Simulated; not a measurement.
The gradient vanishes at this geometry of [SiH2]+.

```xyz
3

Si     0.0191     0.0074     0.8816
H     -0.0381    -0.9527    -0.4329
H      0.0188     0.9454    -0.4487
```
Charge +1, spin multiplicity 4.

**Question.** Is this stationary point a minimum or a saddle point for PBE0/def2-TZVP, unrestricted as run? Give the evidence from the Hessian.

**Answer.** Minimum. Modes (cm⁻¹): 702, 1129, 1566. At this level the state lies 80.6 kcal/mol above the end found at multiplicity 2. At this point <S²> = 3.76.
